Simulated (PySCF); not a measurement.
Compound: C3H9OS (charge +1).
Bonds: C1–S2, S2–C3, S2–C4, S2–O5 (double). Hydrogens: H6, H7, H8 on C1; H9, H10, H11 on C3; H12, H13, H14 on C4.

The same species was optimised twice, with GFN2-xTB and with PBE0-D3(BJ)/def2-SVP (PySCF), and the same property calculations (PySCF, gas phase) were run on both structures.

```csv
coordinate,GFN2-xTB,PBE0-D3(BJ)/def2-SVP,change
S2=O5 (Å),1.421,1.453,+0.032
C1–S2 (Å),1.798,1.772,-0.026
S2–C3 (Å),1.798,1.772,-0.026
S2–C4 (Å),1.798,1.772,-0.026
C4–H12 (Å),1.084,1.099,+0.015
C1–H6 (Å),1.084,1.099,+0.015
C3–H10 (Å),1.084,1.099,+0.015
C4–H13 (Å),1.086,1.100,+0.014
C4–H14 (Å),1.086,1.100,+0.014
C3–H11 (Å),1.086,1.100,+0.014
C1–H8 (Å),1.086,1.100,+0.014
C3–H9 (Å),1.086,1.100,+0.014
C1–H7 (Å),1.086,1.100,+0.014
S2–C4–H14 (°),108.7,106.3,-2.4
S2–C4–H13 (°),108.7,106.3,-2.4
S2–C3–H9 (°),108.6,106.3,-2.3
S2–C1–H8 (°),108.6,106.3,-2.3
S2–C3–H11 (°),108.6,106.3,-2.3
S2–C1–H7 (°),108.7,106.4,-2.3
S2–C1–H6 (°),109.4,110.9,+1.5
S2–C4–H12 (°),109.5,111.0,+1.5
```

Rotational constants: A = 3940, B = 3939, C = 3556 MHz (GFN2-xTB) against A = 3951, B = 3949, C = 3691 MHz (PBE0-D3(BJ)/def2-SVP). Point groups within 0.08 Å: C3v and C3v. Atoms that the bonding makes alike are paired by their places after alignment.

On the GFN2-xTB structure: isotropic polarisability (au) 56.1 [wB97X-D/def2-SVPD]; HOMO (eV) -16.14 [wB97X-D/def2-SVPD]; LUMO (eV) -2.90 [wB97X-D/def2-SVPD]; HOMO (eV) -14.23 [PBE0/pcSseg-1]; LUMO (eV) -4.65 [PBE0/pcSseg-1]; GIAO shielding of C1/C3/C4 (mean) (ppm) 139.8 [PBE0/pcSseg-1]; GIAO shielding of S2 (ppm) 226.2 [PBE0/pcSseg-1]; GIAO shielding of O5 (ppm) 218.3 [PBE0/pcSseg-1]; S1s of S2 (eV) 2487.85 [delta-SCF UKS SCAN, pcX-2 on the ionised atom, pcseg-1 elsewhere, spin-free X2C]; S2p of S2 (eV) 179.80 [delta-SCF UKS SCAN, pcX-2 on the ionised atom, pcseg-1 elsewhere, spin-free X2C]; O1s of O5 (eV) 543.10 [delta-SCF UKS SCAN, pcX-2 on the ionised atom, pcseg-1 elsewhere, spin-free X2C].

Task: What do these properties become on the PBE0-D3(BJ)/def2-SVP structure?

Result: 
| property | level | on GFN2-xTB | on PBE0-D3(BJ)/def2-SVP | change |
| --- | --- | --- | --- | --- |
| isotropic polarisability (au) | wB97X-D/def2-SVPD | 56.1 | 56.4 | +0.3 |
| HOMO (eV) | wB97X-D/def2-SVPD | -16.14 | -16.09 | +0.05 |
| LUMO (eV) | wB97X-D/def2-SVPD | -2.90 | -2.83 | +0.07 |
| energy, GFN2-xTB geometry as zero (kcal/mol) | wB97X-D/def2-SVPD | 0.0 | -2.6 | -2.6 |
| HOMO (eV) | PBE0/pcSseg-1 | -14.23 | -14.18 | +0.05 |
| LUMO (eV) | PBE0/pcSseg-1 | -4.65 | -4.50 | +0.15 |
| energy, GFN2-xTB geometry as zero (kcal/mol) | PBE0/pcSseg-1 | 0.0 | -2.5 | -2.5 |
| GIAO shielding of C1/C3/C4 (mean) (ppm) | PBE0/pcSseg-1 | 139.8 | 141.3 | +1.5 |
| GIAO shielding of S2 (ppm) | PBE0/pcSseg-1 | 226.2 | 230.1 | +3.9 |
| GIAO shielding of O5 (ppm) | PBE0/pcSseg-1 | 218.3 | 209.9 | -8.4 |
| S1s of S2 (eV) | delta-SCF UKS SCAN, pcX-2 on the ionised atom, pcseg-1 elsewhere, spin-free X2C | 2487.85 | 2487.84 | -0.01 |
| S2p of S2 (eV) | delta-SCF UKS SCAN, pcX-2 on the ionised atom, pcseg-1 elsewhere, spin-free X2C | 179.80 | 179.79 | -0.01 |
| O1s of O5 (eV) | delta-SCF UKS SCAN, pcX-2 on the ionised atom, pcseg-1 elsewhere, spin-free X2C | 543.10 | 543.06 | -0.04 |

The heavy atoms differ by 0.030 Å rms after alignment. Among all bonds S2=O5 changes most (+0.032 Å). Changes are differences of the printed values. Neither structure is proved a minimum here. Isolated species at its PBE0-D3(BJ)/def2-SVP geometry, gas phase.

wB97X-D is run here without its empirical dispersion term; that term would change no orbital, density or response property at a fixed geometry.

Run times: 7 timed runs behind this (inputs of 14 atoms) took 11 to 55 s of wall time each (median 22 s), on one thread (processor not recorded). For example: PBE0/pcSseg-1 NMR shielding (2 runs), 11 to 12 s each; PBE0-D3(BJ)/def2-SVP geometry optimisation, 31 s; TDDFT wB97X-D/def2-SVPD (2 runs), 22 to 55 s each. This isn't a like-for-like benchmark.
